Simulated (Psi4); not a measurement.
# AlH (SMILES [AlH]) at B2PLYP/cc-pwCVQZ (density fitting, density fitting for correlation, sweep point 8)

Aim: the vertical ionisation energy of AlH at B2PLYP/cc-pwCVQZ (density fitting, density fitting for correlation, sweep point 8), from 2 runs. 

The calculation is run with Psi4 1.11.

## 1. Starting point

The species is AlH (2 atoms), meant as a singlet with charge 0. As SMILES, `[AlH]`. Geometry: a GFN2-xTB relaxation, a rough one for these elements and not checked as a minimum.

Bond lengths: Al1–H2 1.613 Å.

## 2. The energy at B2PLYP/cc-pwCVQZ (density fitting, density fitting for correlation, sweep point 8)

Input file job.in:

```
memory 1600 MB

molecule system {
  Al     0.000000     0.000000     0.000000
  H      0.000000     0.000000     1.613470
  units angstrom
  symmetry c1
}

set {
  basis cc-pwCVQZ
  reference rks
  puream true
  scf_type df
  dft_radial_points 99
  dft_spherical_points 590
  num_frozen_docc 0
}

energy('b2plyp')
```

Command:

```
$ psi4 -i job.in -o job.out -n 1
```

job.out:

```text
[...]
  Running in c1 symmetry.
[...]
  Nuclear repulsion =    4.263670064339592
[...]
  Multiplicity = 1
[...]
  Nalpha       = 7
  Nbeta        = 7
[...]
    Number of basis functions: 139
[...]
   @DF-RKS iter   1:  -242.83445658857232   -4.36012e-01   1.43415e-03 ADIIS/DIIS
[...]
   @DF-RKS iter   6:  -242.84681962731253   -3.29745e-08   2.70295e-07 DIIS
[...]
    Orbital Energies [Eh]
    ---------------------
    Doubly Occupied:
       1A    -57.058179     2A     -4.451661     3A     -2.904741
       4A     -2.904741     5A     -2.900293     6A     -0.424449
       7A     -0.241147
[...]
  @DF-RKS Final Energy:  -242.84681962731253
   => Energetics <=
    Nuclear Repulsion Energy =              4.2636700643395917
    One-Electron Energy =                -345.9708359659626922
    Two-Electron Energy =                 107.9134945173867095
    DFT Exchange-Correlation Energy =      -9.0531482430761088
    Empirical Dispersion Energy =           0.0000000000000000
    VV10 Nonlocal Energy =                  0.0000000000000000
    Total Energy =                       -242.8468196273125272
[...]
 Multipole Moments:
 ------------------------------------------------------------------------------------
     Multipole            Electronic (a.u.)      Nuclear  (a.u.)        Total (a.u.)
 ------------------------------------------------------------------------------------
 L = 1.  Multiply by 2.5417464519 to convert [e a0] to [Debye]
 Dipole X            :         -0.0000002            0.0000000           -0.0000002
 Dipole Y            :         -0.0000000            0.0000000           -0.0000000
 Dipole Z            :         -1.4893750            1.5119950            0.0226200
 Magnitude           :                                                    0.0226200
[...]
```

Run time: 8.1 s. Hardware: 1 thread of AMD EPYC 7R43 (Zen 3), shared host; peak memory 0.69 GiB.

## 3. The doublet cation, same level

Input file job.in:

```
memory 1600 mb

molecule m {
  1 2
  Al     0.000000     0.000000     0.000000
  H      0.000000     0.000000     1.613470
  symmetry c1
}

set globals {
  basis                cc-pwCVQZ
  reference            uks
  puream               true
  scf_type             df
  dft_radial_points    99
  dft_spherical_points 590
  num_frozen_docc      0
  maxiter              150
}

E, wfn = energy('b2plyp', return_wfn=True)
```

Command:

```
$ psi4 -n 1 job.in job.out
```

job.out:

```text
[...]
  Running in c1 symmetry.
[...]
  Nuclear repulsion =    4.263670064339592
[...]
  Multiplicity = 2
[...]
  Nalpha       = 7
  Nbeta        = 6
[...]
    Number of basis functions: 139
[...]
   @DF-UKS iter   1:  -242.53541539732797   -1.36970e-01   1.30608e-03 ADIIS/DIIS
[...]
   @DF-UKS iter   8:  -242.55822384457159   -2.83813e-07   2.88918e-07 DIIS
[...]
   @S^2 Observed:                7.659213954E-01
[...]
    Orbital Energies [Eh]
    ---------------------
    Alpha Occupied:
       1A    -57.390344     2A     -4.779992     3A     -3.231443
       4A     -3.231443     5A     -3.230961     6A     -0.726937
       7A     -0.554518
    Alpha Virtual:
       8A     -0.271053     9A     -0.271053    10A     -0.143034
      11A     -0.091647    12A     -0.064786    13A     -0.064786
      14A     -0.061158    15A     -0.049751    16A     -0.049751
      17A     -0.043318    18A     -0.043318    19A      0.080960
      20A      0.125209    21A      0.246468    22A      0.246468
      23A      0.261532    24A      0.261532    25A      0.265561
[...]
  @DF-UKS Final Energy:  -242.55822384457159
   => Energetics <=
    Nuclear Repulsion Energy =              4.2636700643395917
    One-Electron Energy =                -341.6004028840693536
    Two-Electron Energy =                 103.7161383937788344
    DFT Exchange-Correlation Energy =      -8.9376294186206433
    Empirical Dispersion Energy =           0.0000000000000000
    VV10 Nonlocal Energy =                  0.0000000000000000
    Total Energy =                       -242.5582238445715859
[...]
 Multipole Moments:
 ------------------------------------------------------------------------------------
     Multipole            Electronic (a.u.)      Nuclear  (a.u.)        Total (a.u.)
 ------------------------------------------------------------------------------------
 L = 1.  Multiply by 2.5417464519 to convert [e a0] to [Debye]
 Dipole X            :          0.0000000            0.0000000            0.0000000
 Dipole Y            :          0.0000000            0.0000000            0.0000000
 Dipole Z            :         -1.6773808            1.5119950           -0.1653858
 Magnitude           :                                                    0.1653858
[...]
```

It took 12 s on 1 thread of AMD EPYC 7R43 (Zen 3), shared host; peak memory 0.7 GiB.

## 4. What came out

Level: B2PLYP/cc-pwCVQZ (density fitting, density fitting for correlation, sweep point 8).

| quantity | value |
| --- | --- |
| singlet AlH: total energy | -242.96956 Eh |
| singlet AlH: HOMO energy (SCF part's orbitals) | -6.56 eV |
| singlet AlH: LUMO energy (SCF part's orbitals) | -0.81 eV |
| singlet AlH: HOMO–LUMO gap (SCF part's orbitals) | 5.75 eV |
| doublet cation: total energy | -242.67002 Eh |
| doublet cation: HOMO energy (SCF part's orbitals) (highest over α and β) | -15.09 eV |
| doublet cation: LUMO energy (SCF part's orbitals) (lowest over α and β) | -9.17 eV |
| doublet cation: ⟨S²⟩ | 0.766 |
| vertical ionisation energy (to the doublet cation) | 8.151 eV |

In words: Removing an electron at fixed nuclei costs 8.15 eV (786 kJ/mol). −ε(HOMO) before ionisation, 6.56 eV, is 1.59 eV below this ionisation energy.
